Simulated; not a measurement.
Molecule: CH, charge 1, multiplicity 1. 
Coordinates optimised at B3LYP-D3(BJ)/def2-TZVP:
```xyz
2

C      0.0000     0.0000    -0.1625
H      0.0000     0.0000     0.9750
```
Charge +1, spin multiplicity 1.

Basis-set convergence of Hartree-Fock and MP2 correlation energies (hartree) with the program. Conventions: valence correlation only, UHF/UKS for unpaired electrons, spin-orbit terms neglected. Non-relativistic.

```json
[
 {"basis": "cc-pVDZ", "functions": "19", "E(HF)": "-37.90067", "E(corr, MP2)": "-0.06852"},
 {"basis": "cc-pVTZ", "functions": "44", "E(HF)": "-37.90728", "E(corr, MP2)": "-0.08482"},
 {"basis": "cc-pVQZ", "functions": "85", "E(HF)": "-37.90923", "E(corr, MP2)": "-0.09081"},
 {"basis": "cc-pV5Z", "functions": "146", "E(HF)": "[?]", "E(corr, MP2)": "[?]"}
]
```

Question: What belongs in the gaps?

Answer: 
- cc-pV5Z, E(HF): -37.90967
- cc-pV5Z, E(corr, MP2): -0.09311
